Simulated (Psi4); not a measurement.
# PNH4 (SMILES N=[PH3]) at M06-L/cc-pCVTZ (density fitting, sweep point 4)

What is the vertical electron affinity of PNH4 at M06-L/cc-pCVTZ (density fitting, sweep point 4)? 

Program for the calculation: Psi4 1.11.

**1. Starting point**

PNH4 has 6 atoms, charge 0, and is taken as a singlet. As SMILES, `N=[PH3]`. Geometry: relaxed at GFN2-xTB.

Bond lengths: N1–P2 1.541 Å, N1–H3 1.008 Å, P2–H4 1.400 Å, P2–H5 1.400 Å, P2–H6 1.376 Å. Angles: N1–P2–H4 122.7°, N1–P2–H5 122.7°, N1–P2–H6 107.3°, P2–N1–H3 115.5°, H4–P2–H5 97.9°, H4–P2–H6 101.3°, H5–P2–H6 101.2°.

**2. The energy at M06-L/cc-pCVTZ (density fitting, sweep point 4)**

Contents of job.in:

```
memory 1600 mb

molecule m {
  0 1
  N      0.614450    -0.712610     0.868100
  P     -0.156770     0.225050    -0.081540
  H      1.035260    -1.519270     0.433750
  H     -1.299680    -0.179570    -0.781270
  H      0.465280     0.930830    -1.118320
  H     -0.658550     1.255570     0.679280
  symmetry c1
}

set {
  basis cc-pCVTZ
  puream true
  scf_type df
  dft_radial_points 99
  dft_spherical_points 590
}

E, wfn = energy('m06-l', return_wfn=True)
```

Run with:

```bash
$ psi4 job.in job.out -n 1
```

job.out, shortened:

```text
[...]
  Running in c1 symmetry.
[...]
  Nuclear repulsion =   66.191009531758780
[...]
  Multiplicity = 1
[...]
  Nalpha       = 13
  Nbeta        = 13
[...]
    Number of basis functions: 158
[...]
   @DF-RKS iter   1:  -398.15678578034129    1.57906e-01   5.84448e-03 ADIIS/DIIS
[...]
   @DF-RKS iter   9:  -398.49922792216393   -3.95198e-08   5.54123e-07 DIIS
[...]
    Orbital Energies [Eh]
    ---------------------
    Doubly Occupied:
       1A    -76.803292     2A    -14.116501     3A     -6.553775
       4A     -4.663898     5A     -4.663032     6A     -4.660617
       7A     -0.808729     8A     -0.602656     9A     -0.431882
      10A     -0.392844    11A     -0.376939    12A     -0.245002
      13A     -0.209648
[...]
  @DF-RKS Final Energy:  -398.49922792216393
   => Energetics <=
    Nuclear Repulsion Energy =             66.1910095317587803
    One-Electron Energy =                -680.1230502698587088
    Two-Electron Energy =                 247.1888626681358403
    DFT Exchange-Correlation Energy =     -31.7560498521998724
    Empirical Dispersion Energy =           0.0000000000000000
    VV10 Nonlocal Energy =                  0.0000000000000000
    Total Energy =                       -398.4992279221639251
[...]
 Multipole Moments:
 ------------------------------------------------------------------------------------
     Multipole            Electronic (a.u.)      Nuclear  (a.u.)        Total (a.u.)
 ------------------------------------------------------------------------------------
 L = 1.  Multiply by 2.5417464519 to convert [e a0] to [Debye]
 Dipole X            :          0.1189289           -0.4762264           -0.3572975
 Dipole Y            :         -0.0990027            0.3972499            0.2982471
 Dipole Z            :          0.2980827           -1.1746566           -0.8765739
 Magnitude           :                                                    0.9924690
[...]
```

Run time: 33 s. Hardware: 1 thread of Intel Xeon Platinum 8488C (Sapphire Rapids), shared host; peak memory 1.3 GiB.

**3. The doublet anion, same level**

Contents of calc.inp:

```
memory 1600 mb

molecule {
  -1 2
  N      0.614450    -0.712610     0.868100
  P     -0.156770     0.225050    -0.081540
  H      1.035260    -1.519270     0.433750
  H     -1.299680    -0.179570    -0.781270
  H      0.465280     0.930830    -1.118320
  H     -0.658550     1.255570     0.679280
  symmetry c1
}

set {
  basis                cc-pCVTZ
  reference            uks
  puream               true
  scf_type             df
  dft_radial_points    99
  dft_spherical_points 590
  maxiter              150
}

E, wfn = energy("m06-l", return_wfn=True)
print_variables()
```

Run with:

```bash
$ psi4 calc.inp calc.out -n 1
```

calc.out, shortened:

```text
[...]
  Running in c1 symmetry.
[...]
  Nuclear repulsion =   66.191009531758780
[...]
  Multiplicity = 2
[...]
  Nalpha       = 14
  Nbeta        = 13
[...]
    Number of basis functions: 158
[...]
   @DF-UKS iter   1:  -397.89610813383382    4.18583e-01   6.68026e-03 ADIIS/DIIS
[...]
   @DF-UKS iter  14:  -398.40128051796978   -5.97377e-08   5.62508e-07 DIIS
[...]
   @S^2 Observed:                7.529372403E-01
[...]
    Orbital Energies [Eh]
    ---------------------
    Alpha Occupied:
       1A    -76.564734     2A    -13.878266     3A     -6.311734
       4A     -4.422495     5A     -4.422036     6A     -4.417827
       7A     -0.577410     8A     -0.377117     9A     -0.206328
      10A     -0.167274    11A     -0.153073    12A     -0.020758
      13A      0.014158    14A      0.184537
    Alpha Virtual:
      15A      0.219484    16A      0.240064    17A      0.271238
      18A      0.277615    19A      0.365382    20A      0.384438
      21A      0.449744    22A      0.479779    23A      0.496130
      24A      0.524463    25A      0.525135    26A      0.547356
[...]
  @DF-UKS Final Energy:  -398.40128051796978
   => Energetics <=
    Nuclear Repulsion Energy =             66.1910095317587803
    One-Electron Energy =                -686.1297367593595027
    Two-Electron Energy =                 253.4730028984362775
    DFT Exchange-Correlation Energy =     -31.9355561888053643
    Empirical Dispersion Energy =           0.0000000000000000
    VV10 Nonlocal Energy =                  0.0000000000000000
    Total Energy =                       -398.4012805179697807
[...]
 Multipole Moments:
 ------------------------------------------------------------------------------------
     Multipole            Electronic (a.u.)      Nuclear  (a.u.)        Total (a.u.)
 ------------------------------------------------------------------------------------
 L = 1.  Multiply by 2.5417464519 to convert [e a0] to [Debye]
 Dipole X            :          0.0964871           -0.4762264           -0.3797393
 Dipole Y            :          0.0527803            0.3972499            0.4500302
 Dipole Z            :          0.6745876           -1.1746566           -0.5000690
 Magnitude           :                                                    0.7725271
[...]
```

Run time: 73 s. Hardware: 1 thread of Intel Xeon Platinum 8488C (Sapphire Rapids), shared host; peak memory 1.3 GiB.

**4. What came out**

Level: M06-L/cc-pCVTZ (density fitting, sweep point 4).

```
                                         quantity          value
                       singlet PNH4: total energy  -398.49923 Eh
                      singlet PNH4: dipole moment         2.52 D
                        singlet PNH4: HOMO energy       -5.70 eV
                        singlet PNH4: LUMO energy        0.14 eV
                      singlet PNH4: HOMO–LUMO gap        5.85 eV
                      doublet anion: total energy  -398.40128 Eh
doublet anion: HOMO energy (highest over α and β)        5.02 eV
 doublet anion: LUMO energy (lowest over α and β)        5.47 eV
                              doublet anion: ⟨S²⟩          0.753
vertical electron affinity (to the doublet anion)      -2.665 eV
```

The anion lies 2.67 eV (257 kJ/mol) above the neutral: the electron isn't bound at this level, and such a value depends on the basis. Without diffuse functions anions come out too high. The HOMO (doublet anion) lies at positive energy, 5.02 eV, as semi-local functionals often give for anions; only total energies tell whether the electron is bound.
